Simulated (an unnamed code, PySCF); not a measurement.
Species: LiF, charge 0, multiplicity 1. 
Coordinates optimised at B3LYP-D3(BJ)/def2-TZVP (unnamed code):
SMILES: [F][Li]
```xyz
2

Li     0.0000     0.0000    -1.1712
F      0.0000     0.0000     0.3904
```

Quantity: vertical triplet-singlet gap (E(triplet) - E(singlet); each state is the SCF solution reached for its spin), in eV. Frozen core in correlated methods unless marked; unrestricted references for open shells; no spin-orbit coupling. No relativistic terms. CBS(X,Y): correlation extrapolated as X^-3; Hartree-Fock from the larger set. The bracket is a focal-point correction in the basis named.

```csv
level,program,vertical triplet-singlet gap (eV)
HF/def2-TZVPPD,unnamed code,4.70
HF/def2-QZVPPD,unnamed code,4.70
SVWN5/def2-TZVPD,unnamed code,7.25
B3LYP/def2-TZVPD,unnamed code,?
PBE0/def2-TZVPD,unnamed code,6.40
M06-2X/def2-TZVPD,PySCF,6.65
CAM-B3LYP/def2-TZVPD,unnamed code,6.67
wB97M-V/def2-TZVPD,unnamed code,?
B2PLYP/def2-TZVPD,unnamed code,6.64
MP2/def2-SVPD,unnamed code,?
MP2/def2-QZVPPD,unnamed code,6.95
"MP2/CBS(def2-TZVPPD,def2-QZVPPD)",unnamed code,7.02
RI-MP2/def2-TZVPPD,unnamed code,?
"RI-MP2/CBS(def2-TZVPPD,def2-QZVPPD)",unnamed code,7.02
CCSD/def2-SVPD,unnamed code,6.58
CCSD/def2-QZVPPD,unnamed code,6.52
"CCSD/CBS(def2-TZVPPD,def2-QZVPPD)",unnamed code,6.58
CCSD(T)/def2-TZVPPD,unnamed code,6.54
CCSD(T)/def2-QZVPPD,unnamed code,6.64
"RI-MP2/CBS(def2-TZVPPD,def2-QZVPPD)+[CCSD(T)-MP2]/def2-SVPD",unnamed code,6.74
"CCSD(T)/CBS(def2-TZVPPD,def2-QZVPPD)",unnamed code,?
```

Problem. Fill in the missing entries.

Solution. 
- B3LYP/def2-TZVPD, vertical triplet-singlet gap (eV): 6.61
- wB97M-V/def2-TZVPD, vertical triplet-singlet gap (eV): 6.72
- MP2/def2-SVPD, vertical triplet-singlet gap (eV): 6.93
- RI-MP2/def2-TZVPPD, vertical triplet-singlet gap (eV): 6.85
- CCSD(T)/CBS(def2-TZVPPD,def2-QZVPPD), vertical triplet-singlet gap (eV): 6.71
